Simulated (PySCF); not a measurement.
Constitutional and geometric isomers with formula C5H8. All species are isolated molecules in the gas phase. One relaxed conformer stands for each flexible species; it need not be the lowest. Strings in code marks are SMILES.

Calculation: B3LYP-D3(BJ)/def2-TZVP in PySCF 2.14.0. B3LYP has the VWN-RPA correlation part, as in Gaussian. Delta-SCF ions had no search for a lower state. Excitations are Tamm–Dancoff values on a coarser integration grid. The basis has no diffuse functions, so Rydberg states are missing or too high.

```json
[
 {"species": "`C#CC(C)C`", "vertical ionisation energy (Delta-SCF) (eV)": "[?]", "brightest of the four lowest singlets (TDA) (eV)": "7.52", "S1 oscillator strength": "0.002"},
 {"species": "`C=C1C[C@@H]1C`", "vertical ionisation energy (Delta-SCF) (eV)": "9.54", "brightest of the four lowest singlets (TDA) (eV)": "[?]", "S1 oscillator strength": "0.002"},
 {"species": "`C#CCCC`", "vertical ionisation energy (Delta-SCF) (eV)": "10.02", "brightest of the four lowest singlets (TDA) (eV)": "–", "S1 oscillator strength": "0.000"},
 {"species": "`C1CC12CC2`", "vertical ionisation energy (Delta-SCF) (eV)": "9.76", "brightest of the four lowest singlets (TDA) (eV)": "–", "S1 oscillator strength": "0.001"}
]
```

Q: Fill in the missing entries.

A: 
- `C#CC(C)C`, vertical ionisation energy (Delta-SCF) (eV): 9.94
- `C=C1C[C@@H]1C`, brightest of the four lowest singlets (TDA) (eV): 7.31
